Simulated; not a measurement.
## Width of the whole s-p valence band of diamond at several levels of theory

No measured value is used here.

| level (code) | value (eV) |
|---|---|
| LDA | (withheld) |
| PBE | 21.47 |
| PBEsol | 21.51 |
| RPBE | 21.55 |
| r²SCAN | 22.67 |
| HSE06 | 23.52 |
| Hartree–Fock | (withheld) |

Complete the blanks.


- LDA, value (eV): 21.32
- Hartree–Fock, value (eV): 29.29

Widths are read from band energies on the run's k points.  Values are at the measured cell. Cutoffs and k meshes differ between the levels. The program's density-functional and Hartree–Fock values are scalar-relativistic unless marked +SOC, with PAW data made under PBE.
